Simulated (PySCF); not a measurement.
PySCF input file for propyne (C3H4), SMILES C(#C)C, HF/def2-TZVPD. Geometry: ωB97X-D3(BJ)/def2-TZVP.

```python
import numpy as np
from pyscf import gto, scf, dft, lo
from pyscf.data import radii
from pyscf.prop.polarizability import rks as pol

mol = gto.M(
    atom='''
    C    -0.00000000   -0.00000000   -1.24155519
    C     0.00000000   -0.00000000    0.22088279
    C    -0.00000000    0.00000000    1.41921522
    H     0.88543035    0.51120345   -1.62528198
    H    -0.88543035    0.51120346   -1.62528198
    H    -0.00000000   -1.02240691   -1.62528198
    H    -0.00000000   -0.00000000    2.48458904
    ''',
    basis='def2-TZVPD',
    charge=0,
    spin=0,
    symmetry=True,
    max_memory=1600,
    verbose=4,
)
mf = scf.RHF(mol).density_fit(auxbasis='def2-universal-jkfit')
mf.conv_tol = 1e-10
mf.max_cycle = 100
mf.kernel()
mf.analyze()

# [left out here: the lines that compute and print the populations, bond orders and multipoles]
```

It prints:

```
[...]
MO #44 (A' #31), energy= 0.507575294785368 occ= 0
MO #45 (A" #14), energy= 0.516282965916729 occ= 0
MO #46 (A' #32), energy= 0.516282966581521 occ= 0
MO #47 (A' #33), energy= 0.566580178938981 occ= 0
MO #48 (A" #15), energy= 0.566580178968088 occ= 0
MO #49 (A' #34), energy= 0.604481821808548 occ= 0
MO #50 (A" #16), energy= 0.604481821852654 occ= 0
MO #51 (A' #35), energy= 0.664046389158546 occ= 0
MO #52 (A' #36), energy= 0.70076651911824 occ= 0
MO #53 (A" #17), energy= 0.759413679482408 occ= 0
MO #54 (A' #37), energy= 0.759413681122728 occ= 0
MO #55 (A' #38), energy= 0.782641172973972 occ= 0
MO #56 (A' #39), energy= 0.784807340977964 occ= 0
MO #57 (A" #18), energy= 0.856972072546311 occ= 0
MO #58 (A' #40), energy= 0.856972073691052 occ= 0
MO #59 (A' #41), energy= 0.865280845368764 occ= 0
MO #60 (A" #19), energy= 0.865280846170802 occ= 0
MO #61 (A' #42), energy= 0.872546734976124 occ= 0
MO #62 (A' #43), energy= 0.877938978714222 occ= 0
MO #63 (A' #44), energy= 0.954809802100112 occ= 0
MO #64 (A" #20), energy= 0.982697529446633 occ= 0
MO #65 (A' #45), energy= 0.982697529600944 occ= 0
MO #66 (A" #21), energy= 1.10767301690116 occ= 0
MO #67 (A' #46), energy= 1.1076730182459 occ= 0
MO #68 (A' #47), energy= 1.18203511798996 occ= 0
MO #69 (A" #22), energy= 1.18203511801113 occ= 0
MO #70 (A' #48), energy= 1.22647681914709 occ= 0
MO #71 (A' #49), energy= 1.28429142880328 occ= 0
MO #72 (A" #23), energy= 1.28429142907716 occ= 0
MO #73 (A' #50), energy= 1.42650674610978 occ= 0
MO #74 (A" #24), energy= 1.42650674743032 occ= 0
MO #75 (A' #51), energy= 1.47546230317388 occ= 0
MO #76 (A' #52), energy= 1.6416547551952 occ= 0
MO #77 (A' #53), energy= 1.70226003690552 occ= 0
MO #78 (A" #25), energy= 1.70226003707736 occ= 0
MO #79 (A' #54), energy= 1.81805871324166 occ= 0
MO #80 (A" #26), energy= 1.86722126411319 occ= 0
MO #81 (A" #27), energy= 1.91544922244406 occ= 0
MO #82 (A' #55), energy= 1.91544922345035 occ= 0
MO #83 (A' #56), energy= 1.97058143332741 occ= 0
MO #84 (A" #28), energy= 2.06021799508219 occ= 0
MO #85 (A' #57), energy= 2.0602179969613 occ= 0
MO #86 (A' #58), energy= 2.09439186242119 occ= 0
MO #87 (A' #59), energy= 2.13152600370649 occ= 0
MO #88 (A' #60), energy= 2.15604353927108 occ= 0
MO #89 (A" #29), energy= 2.15604353942702 occ= 0
MO #90 (A' #61), energy= 2.25148305053319 occ= 0
MO #91 (A' #62), energy= 2.38197559453915 occ= 0
MO #92 (A" #30), energy= 2.38197559524488 occ= 0
MO #93 (A' #63), energy= 2.40326264321519 occ= 0
MO #94 (A' #64), energy= 2.56935553785636 occ= 0
MO #95 (A" #31), energy= 2.56935553820205 occ= 0
MO #96 (A' #65), energy= 2.6146553519254 occ= 0
MO #97 (A" #32), energy= 2.77514313051219 occ= 0
MO #98 (A' #66), energy= 2.77514313952691 occ= 0
MO #99 (A" #33), energy= 2.79881534596599 occ= 0
MO #100 (A' #67), energy= 2.79881534932284 occ= 0
MO #101 (A" #34), energy= 2.82132986639735 occ= 0
MO #102 (A' #68), energy= 2.83461382057575 occ= 0
MO #103 (A' #69), energy= 2.94142876599763 occ= 0
MO #104 (A" #35), energy= 2.94142876707372 occ= 0
MO #105 (A' #70), energy= 2.94645136470543 occ= 0
MO #106 (A' #71), energy= 3.06208945518254 occ= 0
MO #107 (A" #36), energy= 3.06208945501444 occ= 0
MO #108 (A' #72), energy= 3.09203545633462 occ= 0
MO #109 (A" #37), energy= 3.22504183085186 occ= 0
MO #110 (A' #73), energy= 3.23015916252318 occ= 0
MO #111 (A' #74), energy= 3.3147331510648 occ= 0
MO #112 (A" #38), energy= 3.31501961887414 occ= 0
MO #113 (A' #75), energy= 3.31501962012011 occ= 0
MO #114 (A' #76), energy= 3.37336453946395 occ= 0
MO #115 (A" #39), energy= 3.37336453969761 occ= 0
MO #116 (A' #77), energy= 3.39877401467579 occ= 0
MO #117 (A' #78), energy= 3.43816129770404 occ= 0
MO #118 (A' #79), energy= 3.45893659177672 occ= 0
MO #119 (A" #40), energy= 3.45893659205066 occ= 0
MO #120 (A' #80), energy= 3.5307162537011 occ= 0
MO #121 (A" #41), energy= 3.53071625415938 occ= 0
MO #122 (A' #81), energy= 3.68201538693525 occ= 0
MO #123 (A" #42), energy= 3.68201538740474 occ= 0
MO #124 (A" #43), energy= 3.70248981116872 occ= 0
MO #125 (A' #82), energy= 3.75047708399449 occ= 0
MO #126 (A' #83), energy= 3.77488771209608 occ= 0
MO #127 (A" #44), energy= 3.77488771281759 occ= 0
MO #128 (A' #84), energy= 3.94323707984492 occ= 0
MO #129 (A" #45), energy= 3.9432370815999 occ= 0
MO #130 (A' #85), energy= 4.08501421939732 occ= 0
MO #131 (A' #86), energy= 4.32702292081086 occ= 0
MO #132 (A" #46), energy= 4.32702292487564 occ= 0
MO #133 (A' #87), energy= 4.47880797588566 occ= 0
MO #134 (A' #88), energy= 4.5765800456676 occ= 0
MO #135 (A" #47), energy= 4.57658005313073 occ= 0
MO #136 (A' #89), energy= 4.88903934757415 occ= 0
MO #137 (A" #48), energy= 4.8890393551244 occ= 0
MO #138 (A' #90), energy= 4.8948981646519 occ= 0
MO #139 (A' #91), energy= 5.29262948381053 occ= 0
MO #140 (A' #92), energy= 5.46284386153362 occ= 0
MO #141 (A" #49), energy= 5.46284386223039 occ= 0
MO #142 (A' #93), energy= 5.49737216859529 occ= 0
MO #143 (A' #94), energy= 6.03658125097722 occ= 0
MO #144 (A' #95), energy= 23.60833841198 occ= 0
MO #145 (A' #96), energy= 23.7521569435774 occ= 0
MO #146 (A' #97), energy= 24.7341657153284 occ= 0
 ** Mulliken pop on meta-lowdin orthogonal AOs  **
 ** Mulliken pop  **
pop of  0 C 1s            1.99999
pop of  0 C 2s            1.00258
pop of  0 C 3s            0.00263
pop of  0 C 4s            0.00202
pop of  0 C 5s            0.00022
pop of  0 C 6s            0.00011
pop of  0 C 2px           1.12634
pop of  0 C 2py           1.12634
pop of  0 C 2pz           0.99623
pop of  0 C 3px           0.00166
pop of  0 C 3py           0.00166
pop of  0 C 3pz           0.00235
pop of  0 C 4px           0.00042
pop of  0 C 4py           0.00042
pop of  0 C 4pz           0.00131
pop of  0 C 3dxy          0.00169
pop of  0 C 3dyz          0.00067
pop of  0 C 3dz^2         0.00348
pop of  0 C 3dxz          0.00067
pop of  0 C 3dx2-y2       0.00169
pop of  0 C 4dxy          0.00030
pop of  0 C 4dyz          0.00007
pop of  0 C 4dz^2         0.00024
pop of  0 C 4dxz          0.00007
pop of  0 C 4dx2-y2       0.00030
pop of  0 C 5dxy          0.00013
pop of  0 C 5dyz          0.00061
pop of  0 C 5dz^2         0.00057
pop of  0 C 5dxz          0.00061
pop of  0 C 5dx2-y2       0.00013
pop of  0 C 4f-3          0.00114
pop of  0 C 4f-2          0.00002
pop of  0 C 4f-1          0.00010
pop of  0 C 4f+0          0.00139
pop of  0 C 4f+1          0.00010
pop of  0 C 4f+2          0.00002
pop of  0 C 4f+3          0.00000
pop of  1 C 1s            1.99998
pop of  1 C 2s            0.94860
pop of  1 C 3s            0.00504
pop of  1 C 4s            0.00082
pop of  1 C 5s            0.00072
pop of  1 C 6s            0.00024
pop of  1 C 2px           0.97465
pop of  1 C 2py           0.97465
pop of  1 C 2pz           1.09860
pop of  1 C 3px           0.00234
pop of  1 C 3py           0.00234
pop of  1 C 3pz           0.00334
pop of  1 C 4px           0.00013
pop of  1 C 4py           0.00013
pop of  1 C 4pz           0.00096
pop of  1 C 3dxy          0.00006
pop of  1 C 3dyz          0.00159
pop of  1 C 3dz^2         0.00377
pop of  1 C 3dxz          0.00159
pop of  1 C 3dx2-y2       0.00006
pop of  1 C 4dxy          0.00002
pop of  1 C 4dyz          0.00034
pop of  1 C 4dz^2         0.00029
pop of  1 C 4dxz          0.00034
pop of  1 C 4dx2-y2       0.00002
pop of  1 C 5dxy          0.00000
pop of  1 C 5dyz          0.00039
pop of  1 C 5dz^2         0.00059
pop of  1 C 5dxz          0.00039
pop of  1 C 5dx2-y2       0.00000
pop of  1 C 4f-3          0.00000
pop of  1 C 4f-2          0.00002
pop of  1 C 4f-1          0.00042
pop of  1 C 4f+0          0.00248
pop of  1 C 4f+1          0.00042
pop of  1 C 4f+2          0.00002
pop of  1 C 4f+3          0.00000
pop of  2 C 1s            1.99998
pop of  2 C 2s            0.98360
pop of  2 C 3s            0.00524
pop of  2 C 4s            0.00078
pop of  2 C 5s            0.00025
pop of  2 C 6s            0.00004
pop of  2 C 2px           1.03204
pop of  2 C 2py           1.03204
pop of  2 C 2pz           1.15896
pop of  2 C 3px           0.00163
pop of  2 C 3py           0.00163
pop of  2 C 3pz           0.00413
pop of  2 C 4px           0.00019
pop of  2 C 4py           0.00019
pop of  2 C 4pz           0.00203
pop of  2 C 3dxy          0.00000
pop of  2 C 3dyz          0.00141
pop of  2 C 3dz^2         0.00404
pop of  2 C 3dxz          0.00141
pop of  2 C 3dx2-y2       0.00000
pop of  2 C 4dxy          0.00000
pop of  2 C 4dyz          0.00035
pop of  2 C 4dz^2         0.00054
pop of  2 C 4dxz          0.00035
pop of  2 C 4dx2-y2       0.00000
pop of  2 C 5dxy          0.00000
pop of  2 C 5dyz          0.00022
pop of  2 C 5dz^2         0.00055
pop of  2 C 5dxz          0.00022
pop of  2 C 5dx2-y2       0.00000
pop of  2 C 4f-3          0.00000
pop of  2 C 4f-2          0.00000
pop of  2 C 4f-1          0.00032
pop of  2 C 4f+0          0.00285
pop of  2 C 4f+1          0.00032
pop of  2 C 4f+2          0.00000
pop of  2 C 4f+3          0.00000
pop of  3 H 1s            0.86633
pop of  3 H 2s            0.00428
pop of  3 H 3s            0.00200
pop of  3 H 2px           0.00110
pop of  3 H 2py           0.00049
pop of  3 H 2pz           0.00056
pop of  3 H 3px           0.00026
pop of  3 H 3py           0.00049
pop of  3 H 3pz           0.00060
pop of  4 H 1s            0.86633
pop of  4 H 2s            0.00428
pop of  4 H 3s            0.00200
pop of  4 H 2px           0.00110
pop of  4 H 2py           0.00049
pop of  4 H 2pz           0.00056
pop of  4 H 3px           0.00026
pop of  4 H 3py           0.00049
pop of  4 H 3pz           0.00060
pop of  5 H 1s            0.86633
pop of  5 H 2s            0.00428
pop of  5 H 3s            0.00200
pop of  5 H 2px           0.00018
pop of  5 H 2py           0.00141
pop of  5 H 2pz           0.00056
pop of  5 H 3px           0.00061
pop of  5 H 3py           0.00014
pop of  5 H 3pz           0.00060
pop of  6 H 1s            0.81886
pop of  6 H 2s            0.00697
pop of  6 H 3s            0.00315
pop of  6 H 2px           0.00028
pop of  6 H 2py           0.00028
pop of  6 H 2pz           0.00158
pop of  6 H 3px           0.00030
pop of  6 H 3py           0.00030
pop of  6 H 3pz           0.00098
 [note: PySCF takes these on meta-Lowdin orbitals]
 ** Mulliken atomic charges  **
charge of    0C =     -0.27829
charge of    1C =     -0.02537
charge of    2C =     -0.23531
charge of    3H =      0.12389
charge of    4H =      0.12389
charge of    5H =      0.12389
charge of    6H =      0.16730
Dipole moment(X, Y, Z, Debye): -0.00000,  0.00000, -0.78203
Mulliken charges [-0.5753 -0.0857 -0.1478  0.1646  0.1646  0.1646  0.3149] spin [0. 0. 0. 0. 0. 0. 0.]
lowdin charges [-0.1134 -0.2051  0.0866  0.0724  0.0724  0.0724  0.0145] spin [0. 0. 0. 0. 0. 0. 0.]
meta_lowdin charges [-0.2783 -0.0254 -0.2353  0.1239  0.1239  0.1239  0.1673] spin [0. 0. 0. 0. 0. 0. 0.]
IAO charges [-0.3764 -0.0205 -0.2642  0.1545  0.1545  0.1545  0.1975] spin [0. 0. 0. 0. 0. 0. 0.]
bond order C1-C2: Mayer 1.024, Wiberg (Lowdin) 1.482
bond order C1-C3: Mayer -0.070, Wiberg (Lowdin) 0.424
bond order C2-C3: Mayer 2.983, Wiberg (Lowdin) 2.806
bond order C1-H4: Mayer 0.979, Wiberg (Lowdin) 0.873
bond order C2-H4: Mayer 0.007, Wiberg (Lowdin) 0.194
bond order C1-H5: Mayer 0.979, Wiberg (Lowdin) 0.873
bond order C2-H5: Mayer 0.007, Wiberg (Lowdin) 0.194
bond order H4-H5: Mayer 0.025, Wiberg (Lowdin) 0.108
bond order C1-H6: Mayer 0.979, Wiberg (Lowdin) 0.873
bond order C2-H6: Mayer 0.007, Wiberg (Lowdin) 0.194
bond order H4-H6: Mayer 0.025, Wiberg (Lowdin) 0.108
bond order H5-H6: Mayer 0.025, Wiberg (Lowdin) 0.108
bond order C2-H7: Mayer 0.042, Wiberg (Lowdin) 0.316
bond order C3-H7: Mayer 0.859, Wiberg (Lowdin) 0.992
dipole / D [-0.     0.    -0.782] traceless quadrupole (Buckingham) / D A [[-3.0445 -0.      0.    ]
 [-0.     -3.0445 -0.    ]
 [ 0.     -0.      6.0889]]
ESP charges [-0.5789  0.3658 -0.7353  0.1857  0.1857  0.1846  0.3924]
Isotropic polarizability 35.173575201
Polarizability anisotropy 20.3789189048
```

The calculation finished and met its thresholds.
